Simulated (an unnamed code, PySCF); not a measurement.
Dimer: H2O (SMILES O) (first 3 atoms) with CH4 (SMILES C); geometry from B3LYP-D3(BJ)/def2-TZVP.
(charge 0, multiplicity 1):
```xyz
8

O     -0.11786     0.47641    -0.54996
H      0.71182     0.02538    -0.36267
H     -0.44368     0.75883     0.31091
C     -0.01156    -0.11301     2.89012
H      0.99656     0.20099     2.62119
H     -0.67512     0.75185     2.89036
H     -0.37225    -0.85411     2.17802
H      0.00284    -0.54893     3.88768
```

Counterpoise-corrected where a basis set is named; no monomer relaxation. Rows marked so take none.

Cores are frozen in the correlated methods. CBS(a, b) extrapolates the correlation energy as X⁻³ and adds the Hartree–Fock energy of set b. Rows in 6-31G* carry no dispersion term and start afresh at each structure (6-31G* with six Cartesian d functions).

The values were computed with the unnamed code (Gaussian orbitals); PySCF for 6-31G* rows. Each number belongs to the level named beside it.

Q: What interaction energy does M06-2X/6-31G* (no counterpoise) give?

A: -62 meV

Q: Predict the interaction energy from MP2/CBS(aug-cc-pVTZ, aug-cc-pVQZ) + ΔCCSD(T)/aug-cc-pVTZ.

A: -33 meV

Q: Estimate the interaction energy that HF/aug-cc-pVQZ returns for this input.

A: 16 meV

The unnamed code is an electronic-structure program.
